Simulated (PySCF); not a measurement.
**CISD/6-31G run of NH3 (ammonia)**

What is the vertical singlet–triplet gap of NH3 (ammonia) at CISD/6-31G? The job is set up through a Python script.

The results are computed with PySCF 2.14.0.

4 further runs of the same task are left out: 4 set aside as unsound or not needed.

## Step 1: The molecule

NH3 has 4 atoms, charge 0, and is taken as a singlet. As SMILES, `N`. The coordinates come from a GFN2-xTB relaxation.

Bond lengths: N1–H2 1.013 Å, N1–H3 1.013 Å, N1–H4 1.013 Å. Angles: H2–N1–H3 107.7°, H2–N1–H4 107.7°, H3–N1–H4 107.7°.

## Step 2: The energy at CISD/6-31G

File calc.py:

```python
from pyscf import gto, ci

molecule = gto.Mole()
molecule.atom = '''
N   -0.068160   0.242830   0.108060
H    0.491930  -0.300470   0.753380
H   -0.891960  -0.300620  -0.118350
H    0.468190   0.358250  -0.743090
'''
molecule.max_memory = 1860
molecule.basis = '6-31g'
molecule.verbose = 4
molecule.build()

myscf = molecule.RHF()
myscf.conv_tol = 1e-10
myscf.kernel()
if not myscf.converged:
    myscf = myscf.newton().run(myscf.mo_coeff, myscf.mo_occ)

cisd = ci.CISD(myscf, frozen=1)
cisd.kernel()
etot = cisd.e_tot
print('Final energy', etot)
```

Command:

```bash
OMP_NUM_THREADS=1 python calc.py
```

The program printed:

```text
PySCF version 2.14.0

[INPUT] num. atoms = 4
[INPUT] num. electrons = 10
[INPUT] charge = 0
[INPUT] spin (= nelec alpha-beta = 2S) = 0
[INPUT] symmetry False subgroup None
[INPUT] Mole.unit = angstrom
[INPUT] Symbol           X                Y                Z      unit          X                Y                Z       unit  Magmom
[INPUT]  1 N     -0.068160000000   0.242830000000   0.108060000000 AA   -0.128803732650   0.458882194828   0.204203805021 Bohr   0.0
[INPUT]  2 H      0.491930000000  -0.300470000000   0.753380000000 AA    0.929612972457  -0.567806008648   1.423681867725 Bohr   0.0
[INPUT]  3 H     -0.891960000000  -0.300620000000  -0.118350000000 AA   -1.685560114067  -0.568089467567  -0.223649086842 Bohr   0.0
[INPUT]  4 H      0.468190000000   0.358250000000  -0.743090000000 AA    0.884750874260   0.676994384125  -1.404236585903 Bohr   0.0

nuclear repulsion = 11.9453068760726
number of shells = 11
number of NR pGTOs = 34
number of NR cGTOs = 15
basis = 6-31g
ecp = {}

******** <class 'pyscf.scf.hf.RHF'> ********
method = RHF
initial guess = minao
damping factor = 0
level_shift factor = 0
DIIS = <class 'pyscf.scf.diis.CDIIS'>
diis_start_cycle = 1
diis_space = 8
diis_damp = 0
SCF conv_tol = 1e-10
SCF conv_tol_grad = None
SCF max_cycles = 50
direct_scf = True
direct_scf_tol = 1e-13
Set gradient conv threshold to 1e-05
Initial guess from minao.
init E= -56.0233969678033
  HOMO = -0.319473996974374  LUMO = 0.148451444739367  gap/eV = 12.73290
cycle= 1 E= -56.1492920577092  delta_E= -0.126  |g|= 0.207  |ddm|= 1.44
  HOMO = -0.384310735337351  LUMO = 0.216414190010099  gap/eV = 16.34656
cycle= 2 E= -56.1605143634012  delta_E= -0.0112  |g|= 0.0707  |ddm|= 0.224
  HOMO = -0.418371233277514  LUMO = 0.212660092175938  gap/eV = 17.17124
cycle= 3 E= -56.1617151409743  delta_E= -0.0012  |g|= 0.0222  |ddm|= 0.0676
  HOMO = -0.41116483425057  LUMO = 0.216473605867301  gap/eV = 17.07891
cycle= 4 E= -56.161867881954  delta_E= -0.000153  |g|= 0.00346  |ddm|= 0.025
  HOMO = -0.41205854844228  LUMO = 0.216278626846781  gap/eV = 17.09793
cycle= 5 E= -56.1618807071582  delta_E= -1.28e-05  |g|= 0.000917  |ddm|= 0.013
  HOMO = -0.412220401699711  LUMO = 0.216243676577109  gap/eV = 17.10138
cycle= 6 E= -56.1618816860457  delta_E= -9.79e-07  |g|= 8.31e-05  |ddm|= 0.00496
  HOMO = -0.412202813120333  LUMO = 0.216251941330616  gap/eV = 17.10112
cycle= 7 E= -56.1618816900141  delta_E= -3.97e-09  |g|= 9.49e-06  |ddm|= 0.000337
  HOMO = -0.412198842213521  LUMO = 0.216253020026031  gap/eV = 17.10105
cycle= 8 E= -56.1618816900619  delta_E= -4.77e-11  |g|= 1.17e-06  |ddm|= 2.33e-05
  HOMO = -0.412199023719563  LUMO = 0.216252879654146  gap/eV = 17.10105
Extra cycle  E= -56.1618816900624  delta_E= -5.4e-13  |g|= 4.65e-07  |ddm|= 2.02e-06
converged SCF energy = -56.1618816900624

******** <class 'pyscf.ci.cisd.RCISD'> ********
CISD nocc = 4, nmo = 14
frozen orbitals 1
max_cycle = 50
direct = 0
conv_tol = 1e-09
max_cycle = 50
max_space = 12
lindep = 0
nroots = 1
Init t2, MP2 energy = -0.11574236864122
RCISD converged
E(RCISD) = -56.285239682543  E_corr = -0.1233579924805612
Final energy -56.285239682543
```

It took 0.64 s on 1 thread of Arm Neoverse V2, shared host; peak memory 0.11 GiB.

## Step 3: The triplet

File job.py:

```python
from pyscf import gto, ci

molecule = gto.M(
    atom='''
N     -0.068160     0.242830     0.108060
H      0.491930    -0.300470     0.753380
H     -0.891960    -0.300620    -0.118350
H      0.468190     0.358250    -0.743090
''',
    verbose=3,
    max_memory=1860,
    spin=2,
    basis='6-31g',
    charge=0,
)

mf = molecule.UHF()
mf.conv_tol = 1e-10
mf.kernel()
if not mf.converged:
    mf = mf.newton().run(mf.mo_coeff, mf.mo_occ)

cisd = ci.CISD(mf, frozen=1)
cisd.kernel()
energy = cisd.e_tot
print('Final energy', energy)
```

Command:

```bash
OMP_NUM_THREADS=1 python job.py
```

The program printed:

```text
WARN: HOMO 0.148451444739367 >= LUMO -0.319473996974374

converged SCF energy = -55.9128464059767  <S^2> = 2.0023541  2S+1 = 3.001569
E(UCISD) = -56.0225648866951  E_corr = -0.1097184807184147
Final energy -56.0225648866951
```

Run time: 0.68 s. Hardware: 1 thread of Arm Neoverse V2, shared host; peak memory 0.12 GiB.

## Step 4: Results

At CISD/6-31G, 1 core orbital frozen:

| quantity | value |
| --- | --- |
| singlet: total energy | -56.28524 Eh |
| singlet: dipole moment (Hartree–Fock density) | 2.26 D |
| singlet: HOMO energy (Hartree–Fock orbitals) | -11.22 eV |
| singlet: LUMO energy (Hartree–Fock orbitals) | 5.88 eV |
| singlet: HOMO–LUMO gap (Hartree–Fock orbitals) | 17.10 eV |
| singlet: correlation energy (1 core orbital frozen) | -123.4 mEh |
| triplet: total energy | -56.02256 Eh |
| triplet: dipole moment (Hartree–Fock density) | 0.25 D |
| triplet: HOMO energy (Hartree–Fock orbitals) (highest over α and β) | -2.53 eV |
| triplet: LUMO energy (Hartree–Fock orbitals) (lowest over α and β) | 0.63 eV |
| triplet: correlation energy (1 core orbital frozen) | -109.7 mEh |
| triplet: ⟨S²⟩ of the reference determinant | 2.002 |
| vertical energy of the triplet above the singlet | 7.148 eV |

At this shape the triplet lies 7.15 eV (690 kJ/mol) above the singlet.
